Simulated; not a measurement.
Species: C$_{2}$H$_{3}$S, charge 0, doublet. C2H3S (SMILES [CH]1CS1, doublet).
B3LYP-D3(BJ)/def2-TZVP minimum from the program:
```
C
H 1 1.0842
H 1 1.0866 2 114.91
C 1 1.4523 2 119.01 3 -154.95
H 4 1.0800 1 131.27 2 133.83
S 4 1.7250 5 127.44 1 -97.29
```
Charge 0, spin multiplicity 2.

Wanted: atomisation energy (electronic, to ground-state atoms), in kcal/mol. Open shells are spin-unrestricted; no spin-orbit coupling. CBS(X,Y): correlation extrapolated as X^-3, Hartree-Fock from the larger set (Q,5: extrapolated as (X+1)exp(-9√X)). A bracket is a step between two methods taken in the basis named. The functionals are non-relativistic, so their misses hold any scalar relativity. Double hybrids freeze cores in their MP2 part. '+ core + X2C': CCSD(T) terms for core correlation (cc-pwCVTZ, 1s frozen past Ne) and scalar relativity (cc-pVTZ-DK). Where a partner has so few electrons that a lower coupled-cluster level is exact, that level stands in.

CCSD(T)/CBS(cc-pV(Q+d)Z,cc-pV(5+d)Z) + [CCSDT(Q) - CCSD(T)]/cc-pV(D+d)Z + core + X2C gives 518.3 kcal/mol.

Problem. How far off this value is PBE/def2-TZVPD, in which direction, and which of these levels come nearer: r2SCAN/def2-TZVPD, B3LYP/def2-TZVPD, PBE0/def2-TZVPD, B2PLYP/def2-TZVPD, CCSD(T)/CBS(cc-pV(Q+d)Z,cc-pV(5+d)Z) + core + X2C?

Solution. PBE gives 536.9 kcal/mol, 18.6 kcal/mol above it. Differences of the others: r2SCAN/def2-TZVPD 6.3; B3LYP/def2-TZVPD -4.8; PBE0/def2-TZVPD 6.7; B2PLYP/def2-TZVPD -8.0; CCSD(T)/CBS(cc-pV(Q+d)Z,cc-pV(5+d)Z) + core + X2C -0.7 kcal/mol. Nearer than PBE: r2SCAN/def2-TZVPD, B3LYP/def2-TZVPD, PBE0/def2-TZVPD, B2PLYP/def2-TZVPD, CCSD(T)/CBS(cc-pV(Q+d)Z,cc-pV(5+d)Z) + core + X2C.
